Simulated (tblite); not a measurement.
Compound: C5H9P.
SMILES with atom numbers: `[CH3:1][CH:2]([CH3:3])[CH2:4][C:5]#[P:6]` (hydrogens: H7, H8, H9 on C1; H10 on C2; H11, H12, H13 on C3; H14, H15 on C4)

Geometry (GFN2-xTB, Å), atoms numbered from 1 in this order:
```
atom  x, y, z in Å
C1     0.0208    1.4464   -0.0479
C2    -0.3306   -0.0029    0.2739
C3    -1.5730   -0.4424   -0.4948
C4     0.8544   -0.9271   -0.0656
C5     2.0006   -0.6541    0.7647
P6     3.2015   -0.3309    1.6933
H7    -0.7931    2.1092    0.2366
H8     0.2044    1.5654   -1.1144
H9     0.9162    1.7485    0.4916
H10   -0.5292   -0.0867    1.3487
H11   -1.8450   -1.4656   -0.2438
H12   -2.4141    0.2028   -0.2519
H13   -1.3979   -0.3860   -1.5676
H14    0.5546   -1.9721    0.0748
H15    1.1259   -0.7966   -1.1196
```

Level: GFN2-xTB in tblite, geometry and Hessian alike; calculated harmonic values, unscaled, isolated species. The method is semi-empirical: single wavenumbers can be off by several per cent or more. One conformer, not necessarily the lowest.

Harmonic wavenumbers (cm⁻¹): 67.4, 104.3, 203.7, 232.3, 267.6, 305.5, 338.7, 433.1, 457.7, 834.1, 864.8, 899.6, 950.0, 982.8, 988.5, 1086.3, 1141.0, 1178.7, 1210.5, 1263.6, 1327.0, 1331.8, 1410.0, 1422.5, 1438.6, 1495.3, 1498.4, 1505.1, 1507.8, 1739.9, 2907.6, 2926.7, 2931.7, 3021.6, 3027.5, 3028.8, 3031.5, 3037.8, 3040.7.

A = 7189, B = 1310, C = 1174 MHz; mass 100.044 u (most abundant isotopes); point group C1, symmetry number 1.

Question: What is the zero-point energy?

Answer: Half the sum of the wavenumbers: 27720 cm⁻¹ = 79.26 kcal/mol.

Question: Entropy at 500 K, 1 bar (ideal gas, RRHO, classical rotation)?

Answer: Translation 42.31, rotation 29.31, vibration 32.23: S = 103.9 cal/(mol K).

Question: And Cp and H(500 K) − H(0)?

Answer: Cp = 41.47 cal/(mol K), of which vibrations give 33.52 (their classical limit is 39 R = 77.5); H(500 K) − H(0) = 12.46 kcal/mol without the zero-point energy, 8.49 from vibrations.

Question: Blend soft modes into free rotors: weight 1/[1 + (100 cm⁻¹/ν̃)⁴] for the oscillator and the rest for a rotor with moment μB/(μ + B), μ = h/(8π²ν), B = 10⁻⁴⁴ kg m². What vibrational entropy results?

Answer: 30.48 cal/(mol K) in place of 32.23, which changes −T·S at 500 K by +0.88 kcal/mol.

Question: How do the functions run with temperature in this model?

Answer: 
```csv
T (K),S (cal/(mol K)),Cp (cal/(mol K)),H − H(0) (kcal/mol),G − H(0) (kcal/mol),ln q(vib)
150,70.4,18.8,1.95,-8.61,1.67
250,81.4,24.9,4.13,-16.23,3.39
298.15,86.1,28.1,5.41,-20.26,4.22
400,95.3,35.1,8.63,-29.50,5.97
600,111.9,47.0,16.89,-50.26,9.38
900,133.5,59.2,32.97,-87.16,14.34
```

q(vib) and H(0) count from the zero-point level.

Question: Which modes carry the vibrational entropy at 500 K?

Answer: 67.4 cm⁻¹: 5.25; 104.3 cm⁻¹: 4.39; 203.7 cm⁻¹: 3.08; 232.3 cm⁻¹: 2.82; 267.6 cm⁻¹: 2.55; 305.5 cm⁻¹: 2.31 cal/(mol K); the other 33 give 11.84 together.

Question: What must be added to the electronic energy to get the Gibbs energy at 500 K and 1 bar?

Answer: ZPE + [H(500 K) − H(0)] − T·S = 79.26 + 12.46 − 51.93 = 39.79 kcal/mol.

Hindered rotation and anharmonicity are outside this model. Other conformers, if any are populated, would add a mixing term that is left out. The structure is chiral; the term R ln 2 for an equal mix with its mirror image is left out.

Time and hardware: the GFN2-xTB harmonic vibrations run behind this (15 atoms in its input) needed 0.3 s of wall time on one thread of Arm Neoverse V2. The host was shared with other jobs.
